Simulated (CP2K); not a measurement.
**C3H3NO (SMILES CN=C=C=O) at GFN2-xTB**

Aim: the vertical electron affinity of C3H3NO at GFN2-xTB, from 2 runs. 

The calculation is run with CP2K 2026.2.

3 further runs of the same task are left out: 3 set aside as unsound or not needed.

### 1 The molecule

C3H3NO has 8 atoms, charge 0, and is taken as a singlet. SMILES: `CN=C=C=O`. The coordinates come from a PBE0-D4/def2-TZVP relaxation.

Bond lengths: C1–N2 1.442 Å, N2–C3 1.252 Å, C3–C4 1.342 Å, C4–O5 1.161 Å, C1–H6 1.094 Å, C1–H7 1.094 Å, C1–H8 1.094 Å. Angles: C1–N2–C3 117.9°, N2–C3–C4 138.0°, C3–C4–O5 157.4°, N2–C1–H6 107.9°, N2–C1–H7 107.9°, N2–C1–H8 114.0°, H6–C1–H7 106.3°, H6–C1–H8 110.2°, H7–C1–H8 110.2°.

### 2 Energy and forces at GFN2-xTB

mol.inp

```
&GLOBAL
  PROJECT_NAME mol
  RUN_TYPE ENERGY_FORCE
  PRINT_LEVEL MEDIUM
&END GLOBAL

&FORCE_EVAL
  METHOD QS
  &DFT
    CHARGE 0
    MULTIPLICITY 1
    &QS
      METHOD XTB
      EPS_DEFAULT 1.0E-10
      &XTB
        GFN_TYPE TBLITE
        &TBLITE
          METHOD GFN2
        &END TBLITE
        CHECK_ATOMIC_CHARGES F
      &END XTB
    &END QS
    &POISSON
      PERIODIC NONE
      POISSON_SOLVER ANALYTIC
    &END POISSON
    &SCF
      SCF_GUESS ATOMIC
      EPS_SCF 1.0E-06
      MAX_SCF 150
      ADDED_MOS 8
      &DIAGONALIZATION
        ALGORITHM STANDARD
      &END DIAGONALIZATION
      &MIXING
        METHOD DIRECT_P_MIXING
        ALPHA 0.4
      &END MIXING
      &SMEAR ON
        METHOD FERMI_DIRAC
        ELECTRONIC_TEMPERATURE [K] 300
      &END SMEAR
    &END SCF
    &PRINT
      &MOMENTS
        PERIODIC F
        REFERENCE COM
        MAX_MOMENT 1
      &END MOMENTS
      &MO ON
        ENERGIES T
        OCCUPATION_NUMBERS T
        NDIGITS 6
        &EACH
          QS_SCF 0
        &END EACH
        ADD_LAST NUMERIC
      &END MO
      &HIRSHFELD OFF
      &END HIRSHFELD
    &END PRINT
  &END DFT
  &SUBSYS
    &CELL
      ABC [angstrom] 12.5 14.4 14.1
      PERIODIC NONE
    &END CELL
    &COORD
      UNIT bohr
      C     -0.9422174    -1.8301998     1.5535438
      N      1.0166727    -0.1400287     0.6963641
      C      0.5525559     1.2398493    -1.1697405
      C      1.7398708     3.0052315    -2.5505634
      O      2.0040546     4.4975482    -4.1360436
      H     -1.3275326    -1.4002871     3.5383232
      H     -0.1834924    -3.7528071     1.5136706
      H     -2.6856788    -1.7275876     0.4489989
    &END COORD
    &TOPOLOGY
      &CENTER_COORDINATES
      &END CENTER_COORDINATES
    &END TOPOLOGY
  &END SUBSYS
  &PRINT
    &FORCES ON
    &END FORCES
  &END PRINT
&END FORCE_EVAL
```

Started as:

```
$ OMP_NUM_THREADS=1 cp2k.psmp -i mol.inp > mol.out 2>&1
```

Standard output:

```text
CP2K| version string:                                       CP2K version 2026.2
[...]
 GLOBAL| Method name                                                        CP2K
[...]
 GLOBAL| Run type                                                   ENERGY_FORCE
[...]
                             - Atoms:                                          8
[...]
                             - Spherical basis functions:                     23
[...]
 Number of electrons:                                                         26
[...]
  *** SCF run converged in    15 steps ***
[...]
  Fermi energy:                                                -0.34191953335924
[...]
 TB_DIPOLE| Moment [Debye]         -1.00566531      -1.80844354       1.53356585
 TB_DIPOLE| Derivative [a.u.]       0.00000000       0.00000000       0.00000000
[...]
 ENERGY| Total FORCE_EVAL ( QS ) energy [hartree]            -14.837847427158685
 FORCES| Atomic forces [hartree/bohr]
 FORCES|   Atom     x               y               z               |f|
 FORCES|      1  7.14458916E-03  7.72531179E-04  3.03085694E-03   7.79923409E-03
 FORCES|      2 -1.54655456E-02 -7.24744189E-03 -3.08930168E-04   1.70822701E-02
 FORCES|      3  2.53123324E-02  3.15583292E-02 -2.23717352E-02   4.62291775E-02
 FORCES|      4 -1.60956227E-02 -4.00886552E-02  3.74926810E-02   5.72002664E-02
 FORCES|      5 -1.51414337E-03  1.28156813E-02 -1.57498566E-02   2.03615397E-02
 FORCES|      6  1.86549860E-04  9.83992346E-04 -1.49849749E-03   1.80236969E-03
 FORCES|      7 -3.56366219E-05  1.44881093E-03 -1.14738824E-03   1.84846500E-03
 FORCES|      8  4.67476796E-04 -2.43247841E-04  5.52869759E-04   7.63785989E-04
 FORCES| Sum    -4.20128342E-17  3.61120639E-16 -2.19008839E-16
 FORCES| Total atomic force                                       4.24426749E-16
[...]
```

Wall time 0.22 s (1 thread of Arm Neoverse V2, shared host).

### 3 The doublet anion at the same level

molecule.inp

```
&GLOBAL
  PROJECT_NAME molecule
  RUN_TYPE ENERGY_FORCE
  PRINT_LEVEL MEDIUM
&END GLOBAL
&FORCE_EVAL
  METHOD QUICKSTEP
  &DFT
    CHARGE -1
    MULTIPLICITY 2
    LSD T
    &QS
      METHOD XTB
      EPS_DEFAULT 1.0E-10
      &XTB
        GFN_TYPE TBLITE
        &TBLITE
          METHOD GFN2
        &END TBLITE
        CHECK_ATOMIC_CHARGES F
      &END XTB
    &END QS
    &POISSON
      PERIODIC NONE
      POISSON_SOLVER ANALYTIC
    &END POISSON
    &SCF
      SCF_GUESS ATOMIC
      EPS_SCF 1.0E-06
      MAX_SCF 150
      ADDED_MOS 2
      &DIAGONALIZATION
        ALGORITHM STANDARD
      &END DIAGONALIZATION
      &MIXING
        METHOD DIRECT_P_MIXING
        ALPHA 0.4
      &END MIXING
      &SMEAR ON
        METHOD FERMI_DIRAC
        ELECTRONIC_TEMPERATURE [K] 300
      &END SMEAR
    &END SCF
    &PRINT
      &MOMENTS
        PERIODIC F
        REFERENCE COM
        MAX_MOMENT 1
      &END MOMENTS
      &MO ON
        ENERGIES T
        OCCUPATION_NUMBERS T
        NDIGITS 6
        &EACH
          QS_SCF 0
        &END EACH
        ADD_LAST NUMERIC
      &END MO
      &HIRSHFELD OFF
      &END HIRSHFELD
    &END PRINT
  &END DFT
  # structure
  &SUBSYS
    &CELL
      ABC 12.5 14.4 14.1
      PERIODIC NONE
    &END CELL
    &COORD
      UNIT bohr
      C     -0.9422174    -1.8301998     1.5535438
      N      1.0166727    -0.1400287     0.6963641
      C      0.5525559     1.2398493    -1.1697405
      C      1.7398708     3.0052315    -2.5505634
      O      2.0040546     4.4975482    -4.1360436
      H     -1.3275326    -1.4002871     3.5383232
      H     -0.1834924    -3.7528071     1.5136706
      H     -2.6856788    -1.7275876     0.4489989
    &END COORD
    &TOPOLOGY
      &CENTER_COORDINATES
      &END CENTER_COORDINATES
    &END TOPOLOGY
  &END SUBSYS
  &PRINT
    &FORCES ON
    &END FORCES
  &END PRINT
&END FORCE_EVAL
```

Started as:

```
$ OMP_NUM_THREADS=1 cp2k.psmp -i molecule.inp -o molecule.out
```

Standard output:

```text
CP2K| version string:                                       CP2K version 2026.2
[...]
 GLOBAL| Method name                                                        CP2K
[...]
 GLOBAL| Run type                                                   ENERGY_FORCE
[...]
                             - Atoms:                                          8
[...]
                             - Spherical basis functions:                     23
[...]
 Number of electrons:                                                         14
[...]
  *** SCF run converged in    16 steps ***
[...]
  Fermi energy:                                                -0.04171862697929
[...]
 TB_DIPOLE| Moment [Debye]         -0.94093213      -1.58240197       1.30784179
 TB_DIPOLE| Derivative [a.u.]       0.00000000       0.00000000       0.00000000
[...]
 ENERGY| Total FORCE_EVAL ( QS ) energy [hartree]            -15.025958736753921
 FORCES| Atomic forces [hartree/bohr]
 FORCES|   Atom     x               y               z               |f|
 FORCES|      1  1.24090465E-02  5.44986822E-03  5.73915094E-04   1.35652083E-02
 FORCES|      2  1.61314037E-02 -4.71769169E-02  6.39627093E-02   8.10993949E-02
 FORCES|      3  2.51194026E-02  1.07299425E-01 -1.10516963E-01   1.56070978E-01
 FORCES|      4 -5.14184443E-02 -1.45608408E-01  1.40190720E-01   2.08564385E-01
 FORCES|      5  1.28468711E-02  8.91255640E-02 -9.63423535E-02   1.31872125E-01
 FORCES|      6 -5.95018563E-03  7.18007068E-05  4.61270593E-03   7.52907168E-03
 FORCES|      7 -2.56566975E-03 -6.88513891E-03 -1.41806754E-03   7.48322889E-03
 FORCES|      8 -6.57242431E-03 -2.27619404E-03 -1.06266600E-03   7.03612675E-03
 FORCES| Sum     1.15359111E-16 -3.03576608E-16 -1.49403059E-16
 FORCES| Total atomic force                                       3.57474133E-16
[...]
```

It took 0.24 s on 1 thread of Arm Neoverse V2, shared host.

### 4 Summary of results

At GFN2-xTB:

```
                                                 quantity         value
                             singlet C3H3NO: total energy  -14.83785 Eh
singlet C3H3NO: dipole moment (from atomic charges alone)        2.58 D
                              singlet C3H3NO: HOMO energy      -9.74 eV
                              singlet C3H3NO: LUMO energy      -8.87 eV
                            singlet C3H3NO: HOMO–LUMO gap       0.87 eV
                 singlet C3H3NO: largest force on an atom    2.941 eV/Å
                              doublet anion: total energy  -15.02596 Eh
        doublet anion: HOMO energy (highest over α and β)      -1.31 eV
         doublet anion: LUMO energy (lowest over α and β)      -0.96 eV
                  doublet anion: largest force on an atom   10.725 eV/Å
        vertical electron affinity (to the doublet anion)      5.119 eV
```

At fixed nuclei the extra electron is bound by 5.12 eV (494 kJ/mol). The largest force (singlet C3H3NO) is 2.94 eV/Å: the shape isn't a stationary point for this species at this level. A minimal valence basis can't be trusted even for the sign of an electron affinity. xTB total energies overstate such differences by several eV unless an empirical shift is taken off; none is applied here. The dipole (singlet C3H3NO) comes from point charges on the atoms alone, without atomic dipoles, so it is partial.
